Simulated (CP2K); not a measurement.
# PM3 run of CF4 (tetrafluoromethane)

Aim: the vertical singlet–triplet gap of CF4 (tetrafluoromethane) at PM3, from 2 runs. 

The results are computed with CP2K 2026.2.

7 further runs of the same task are left out: 5 that didn't finish, 2 set aside as unsound or not needed.

## Step 1: The molecule

CF4 has 5 atoms, charge 0, and is taken as a singlet. SMILES: `FC(F)(F)F`. Geometry: relaxed at PBE0-D4/def2-TZVP.

Bond lengths: F1–C2 1.318 Å, C2–F3 1.318 Å, C2–F4 1.318 Å, C2–F5 1.318 Å. Angles: F1–C2–F3 109.5°, F1–C2–F4 109.5°, F1–C2–F5 109.5°, F3–C2–F4 109.5°, F3–C2–F5 109.5°, F4–C2–F5 109.5°.

## Step 2: The energy at PM3

molecule.xyz reads:

```xyz
5

F     -0.850100     0.025300     0.989500
C      0.010000    -0.014700    -0.008300
F      1.157500    -0.501300     0.420100
F     -0.464000    -0.786000    -0.966200
F      0.196600     1.203000    -0.476700
```

gas.inp reads:

```
&FORCE_EVAL
  METHOD Quickstep
  &DFT
    &QS
      METHOD PM3
      EPS_DEFAULT 1.0E-10
      &SE
        &COULOMB
          CUTOFF [angstrom] 50
          RC_RANGE [angstrom] 0
        &END COULOMB
        &EXCHANGE
          CUTOFF [angstrom] 50
          RC_RANGE [angstrom] 0
        &END EXCHANGE
      &END SE
    &END QS
    &POISSON
      PERIODIC NONE
      POISSON_SOLVER ANALYTIC
    &END POISSON
    ! self-consistent field
    &SCF
      SCF_GUESS ATOMIC
      EPS_SCF 1.0E-07
      MAX_SCF 100
      ADDED_MOS 4
      &DIAGONALIZATION
        ALGORITHM STANDARD
      &END DIAGONALIZATION
      &MIXING
        METHOD DIRECT_P_MIXING
        ALPHA 0.4
      &END MIXING
    &END SCF
    ! extra output
    &PRINT
      &MOMENTS
        PERIODIC F
        REFERENCE COM
        MAX_MOMENT 1
      &END MOMENTS
      &MO ON
        ENERGIES T
        OCCUPATION_NUMBERS T
        NDIGITS 6
        &EACH
          QS_SCF 0
        &END EACH
        ADD_LAST NUMERIC
      &END MO
      &HIRSHFELD OFF
      &END HIRSHFELD
    &END PRINT
  &END DFT
  ! structure
  &SUBSYS
    &CELL
      ABC 18 18 18
      PERIODIC NONE
    &END CELL
    &TOPOLOGY
      COORD_FILE_NAME molecule.xyz
      COORD_FILE_FORMAT XYZ
      &CENTER_COORDINATES
      &END CENTER_COORDINATES
    &END TOPOLOGY
  &END SUBSYS
&END FORCE_EVAL
&GLOBAL
  PROJECT gas
  RUN_TYPE ENERGY
  PRINT_LEVEL MEDIUM
&END GLOBAL
```

The run is started by

```sh
$ OMP_NUM_THREADS=1 cp2k.psmp -i gas.inp > gas.out 2>&1
```

Standard output:

```text
CP2K| version string:                                       CP2K version 2026.2
[...]
 GLOBAL| Method name                                                        CP2K
[...]
 GLOBAL| Run type                                                         ENERGY
[...]
                             - Atoms:                                          5
[...]
                             - Spherical basis functions:                     20
[...]
 Number of electrons:                                                         32
[...]
     1 P_Mix/Diag. 0.40E+00    0.0     0.49773253       -65.2890523291 -6.53E+01
[...]
    14 DIIS/Diag.  0.46E-07    0.0     0.00000003       -69.1503679716 -1.49E-12
  *** SCF run converged in    14 steps ***
  Core-core repulsion energy [eV]:                           2558.84518937339408
  Core Hamiltonian energy [eV]:                             -3256.03171259721785
  Two-electron integral energy [eV]:                        -2368.98136694866025
  Electronic energy [eV]:                                   -4440.52239607154843
  Total energy [eV]:                                        -1881.67720669815412
  Atomic reference energy [eV]:                              1871.98567564306222
  Heat of formation [kcal/mol]:                              -223.49203316751286
[...]
 SE_DIPOLE| Moment [Debye]          0.00000788      -0.00039979      -0.00022921
 SE_DIPOLE| Derivative [a.u.]       0.00000000       0.00000000       0.00000000
 ENERGY| Total FORCE_EVAL ( QS ) energy [hartree]            -69.150367971630516
[...]
```

Run time: 0.2 s. Hardware: 1 thread of Arm Neoverse V2, shared host.

## Step 3: The triplet at the same level

molecule.xyz is that of step 2.

mol.inp reads:

```
&FORCE_EVAL
    METHOD Quickstep
    &DFT
        MULTIPLICITY 3
        LSD T
        &QS
            METHOD PM3
            EPS_DEFAULT 1.0E-10
            &SE
                &COULOMB
                    CUTOFF [angstrom] 50
                    RC_RANGE [angstrom] 0
                &END
                &EXCHANGE
                    CUTOFF [angstrom] 50
                    RC_RANGE [angstrom] 0
                &END
            &END
        &END
        &POISSON
            PERIODIC NONE
            POISSON_SOLVER ANALYTIC
        &END
        &SCF
            SCF_GUESS ATOMIC
            EPS_SCF 1.0E-07
            MAX_SCF 40
            &OT
                MINIMIZER CG
                PRECONDITIONER FULL_SINGLE_INVERSE
            &END
            &OUTER_SCF
                EPS_SCF 1.0E-07
                MAX_SCF 10
            &END
        &END
        &PRINT
            &MOMENTS
                PERIODIC F
                REFERENCE COM
                MAX_MOMENT 1
            &END
            &MO_CUBES
                NLUMO 3
                NHOMO -1
                WRITE_CUBE F
            &END
            &HIRSHFELD OFF
            &END
        &END
    &END
    &SUBSYS
        &CELL
            ABC 18 18 18
            PERIODIC NONE
        &END
        &TOPOLOGY
            COORD_FILE_NAME molecule.xyz
            COORD_FILE_FORMAT XYZ
            &CENTER_COORDINATES
            &END
        &END
    &END
&END

&GLOBAL
    PROJECT mol
    RUN_TYPE ENERGY
    PRINT_LEVEL MEDIUM
&END
```

The run is started by

```sh
$ OMP_NUM_THREADS=1 cp2k.psmp -i mol.inp > mol.out 2>&1
```

Standard output:

```text
CP2K| version string:                                       CP2K version 2026.2
[...]
 GLOBAL| Method name                                                        CP2K
[...]
 GLOBAL| Run type                                                         ENERGY
[...]
                             - Atoms:                                          5
[...]
                             - Spherical basis functions:                     20
[...]
 Number of electrons:                                                         17
[...]
     1 OT CG       0.80E-01    0.0     0.11228959       -65.7049710228 -6.57E+01
[...]
    11 OT CG       0.83E+00    0.0     0.00000009       -68.8656837179 -4.73E-12
  *** SCF run converged in    11 steps ***
  Core-core repulsion energy [eV]:                           2558.84518937339408
  Core Hamiltonian energy [eV]:                             -3223.38502484910896
  Two-electron integral energy [eV]:                        -2418.78143743122473
  Electronic energy [eV]:                                   -4432.77574356472178
  Total energy [eV]:                                        -1873.93055419132725
  Atomic reference energy [eV]:                              1871.98567564306222
  Heat of formation [kcal/mol]:                               -44.84996834295375
[...]
 SE_DIPOLE| Moment [Debye]          0.76420425       1.16189463       1.61438474
 SE_DIPOLE| Derivative [a.u.]       0.00000000       0.00000000       0.00000000
 *** WARNING in qs_scf_post_se.F:140 :: Printing of MO cube files not ***
 *** implemented for Semi-Empirical method.                           ***
 ENERGY| Total FORCE_EVAL ( QS ) energy [hartree]            -68.865683717876166
[...]
```

Run time: 1.3 s. Hardware: 1 thread of Arm Neoverse V2, shared host.

## Step 4: Results

Level: PM3.

```
                                        quantity            value
                           singlet: total energy     -69.15037 Eh
                          singlet: dipole moment           0.00 D
                            singlet: HOMO energy        -16.81 eV
                            singlet: LUMO energy          0.69 eV
                          singlet: HOMO–LUMO gap         17.50 eV
                      singlet: heat of formation  -223.5 kcal/mol
                           triplet: total energy     -68.86568 Eh
                          triplet: dipole moment           2.13 D
                      triplet: heat of formation   -44.8 kcal/mol
vertical energy of the triplet above the singlet         7.747 eV
```

At this shape the triplet lies 7.75 eV (179 kcal/mol) above the singlet.
